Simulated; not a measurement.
# Molecular dynamics of CH$_{9}$PSi

input.yaml

```yaml
crystal:
  periodic: [false, false, false]
  atoms:
    - { symbol: Si, position_ang: [-0.305124, -0.003169, 0.142734] }
    - { symbol: C, position_ang: [0.199076, 0.133039, 2.30157] }
    - { symbol: H, position_ang: [-0.423729, 0.225143, 3.208604] }
    - { symbol: H, position_ang: [0.711962, -0.838296, 2.312789] }
    - { symbol: H, position_ang: [0.907694, 0.970264, 2.253361] }
    - { symbol: H, position_ang: [1.195588, -0.112642, 0.000957] }
    - { symbol: H, position_ang: [-0.630395, 1.203091, -0.665534] }
    - { symbol: H, position_ang: [-0.81016, -1.339227, -0.25326] }
    - { symbol: P, position_ang: [-2.864672, 0.50202, 1.151418] }
    - { symbol: H, position_ang: [-3.13515, 0.204018, -0.219717] }
    - { symbol: H, position_ang: [-3.094974, -0.851629, 1.568153] }
    - { symbol: H, position_ang: [-0.966216, 0.290386, 1.656325] }
basis:
  gaussian: { orbitals: def2-SVP }
hamiltonian:
  xc: b3lyp
  dispersion: d4
md:
  timestep: 0.5
  n_steps: 200
  ensemble: nve
  temperature: 300.0
  initial_velocities: maxwell_boltzmann
  seed: 4813
```

Command:

```bash
$ dft run input.yaml --threads 2 --pin off --max-ram 3072MiB --backend cpu --events-out ev --progress --plain --runs-dir out
```

It starts at the highest image of a converged band. Of that band: Beside the main top the profile has a ripple of under 15 meV (maxima at images 4, 8), which may be a very shallow well or noise. A structure lower than the first end lies on the path between it and the top, so the climb from that side starts below the end, which may itself be a saddle point or a shallow side well. Neighbouring images differ by up to 2.9 eV, so the band resolves the path poorly. A vibrational analysis at the climbing image gives one clearly imaginary mode, 1411i cm⁻¹: a first-order saddle point.

Output, in part (step lines, the closing report, with atoms numbered from 0):

```
md step     0: t =     0.00 fs  T =   300.0 K  F+E_penalty+E_count = -18341.97136188 eV  E_kin = 0.387780 eV  conserved = -18341.58358188 eV  (25 SCF iters)
[... lines left out ...]
Total energy: -18344.55758465 eV, -674.1500568481 hartree
Atom 0 at    -1.153895     0.099234    -1.150619 Å, force    -0.217265     1.085802     0.623041 eV/Å
Atom 1 at     1.595145    -0.017223     5.243202 Å, force    -0.520172    -1.984462    -0.360029 eV/Å
Atom 2 at     1.738689    -0.952707     5.877452 Å, force     0.028859     0.913121    -0.658561 eV/Å
Atom 3 at     0.530101    -0.059483     4.889706 Å, force     0.734956     0.087154    -0.042290 eV/Å
Atom 4 at     2.318037    -0.038623     4.378299 Å, force    -0.611298     0.216080     0.755901 eV/Å
Atom 5 at    -1.612964     0.857373    -2.370896 Å, force    -0.269861    -0.074077     0.308362 eV/Å
Atom 6 at    -1.168373    -1.345799    -1.554172 Å, force     0.074430     0.089516     0.309906 eV/Å
Atom 7 at     0.274218     0.661204    -0.991241 Å, force    -0.681761    -0.534089     0.276434 eV/Å
Atom 8 at    -2.750723     0.474672     0.952039 Å, force     1.996523    -0.765488    -1.595086 eV/Å
Atom 9 at    -3.800883     0.531055     0.026103 Å, force    -0.604273     0.073379    -0.375996 eV/Å
Atom 10 at    -2.699525    -0.961640     0.827219 Å, force    -0.294712     0.124333     0.457344 eV/Å
Atom 11 at     1.687349     0.837403     5.889704 Å, force     0.364573     0.768731     0.300975 eV/Å
Dipole moment:    -0.070924    -0.111774    -0.054176 e Å
```

The steps, from the saved trajectory:

| time (fs) | T (K) | potential energy less start (eV) | conserved less start (meV/atom) |
| --- | --- | --- | --- |
| 0 | 300 | 0.000 | 0.00 |
| 3 | 201 | 0.129 | 0.12 |
| 6 | 205 | 0.123 | 0.03 |
| 9 | 145 | 0.202 | 0.10 |
| 12 | 170 | 0.168 | 0.07 |
| 15 | 221 | 0.103 | 0.06 |
| 18 | 315 | -0.019 | 0.09 |
| 21 | 530 | -0.297 | 0.04 |
| 24 | 744 | -0.573 | 0.08 |
| 27 | 1060 | -0.981 | 0.08 |
| 30 | 1424 | -1.453 | 0.02 |
| 33 | 1731 | -1.849 | 0.07 |
| 36 | 2079 | -2.300 | 0.01 |
| 39 | 2345 | -2.643 | 0.03 |
| 42 | 2588 | -2.957 | 0.01 |
| 45 | 2710 | -3.115 | 0.02 |
| 48 | 2718 | -3.125 | 0.04 |
| 51 | 2626 | -3.005 | 0.04 |
| 54 | 2512 | -2.858 | 0.06 |
| 57 | 2453 | -2.783 | 0.03 |
| 60 | 2417 | -2.736 | 0.05 |
| 63 | 2429 | -2.751 | 0.05 |
| 66 | 2466 | -2.799 | 0.04 |
| 69 | 2537 | -2.891 | 0.06 |
| 72 | 2613 | -2.989 | 0.02 |
| 75 | 2661 | -3.051 | 0.03 |
| 78 | 2673 | -3.067 | 0.03 |
| 81 | 2646 | -3.032 | 0.03 |
| 84 | 2577 | -2.943 | 0.05 |
| 87 | 2497 | -2.840 | 0.03 |
| 90 | 2436 | -2.760 | 0.06 |
| 93 | 2393 | -2.706 | 0.02 |
| 96 | 2317 | -2.605 | 0.09 |
| 99 | 2337 | -2.633 | 0.01 |

All steps were run. The conserved energy stayed within 0.12 meV per atom of its start (net change 0.073 meV per atom), so the integration is sound. The kinetic energy rose, since the run started high on the potential surface and went downhill. It ends in pieces (CH4 + H5PSi), so much of that is their flight and rotation, not heat. A run of 0.1 ps of so small a system gives no equilibrium averages. The orbitals stay closed-shell, which can raise the energy where a bond breaks towards radicals; this wasn't checked here.

Between its relaxed ends the band would form Si1–P9, C2–H12 and break Si1–C2, P9–H12. These pairs go: Si1–P9 2.80 → 2.67 Å, C2–H12 1.34 → 1.08 Å, Si1–C2 2.22 → 6.96 Å, P9–H12 1.98 → 6.65 Å. In the last frame they stand as after the step (other bonds may differ from the relaxed reactants and products). Also parted: Si1–H12 1.68 → 7.63 Å. It ends as CH4 + H5PSi. Pairs count as bonded within 1.25 times the sum of covalent radii (0.12 Å more for H–H).

Last frame:

```xyz
12
Properties=species:S:1:pos:R:3
Si -1.154 0.099 -1.151
C 1.595 -0.017 5.243
H 1.739 -0.953 5.878
H 0.530 -0.059 4.890
H 2.318 -0.039 4.378
H -1.613 0.857 -2.371
H -1.168 -1.346 -1.554
H 0.274 0.661 -0.991
P -2.751 0.475 0.952
H -3.801 0.531 0.026
H -2.700 -0.962 0.827
H 1.687 0.837 5.890
```

Time of the run: 4.6 min on 2 threads of Arm Neoverse V2 (shared host), peak memory 0.19 GiB.
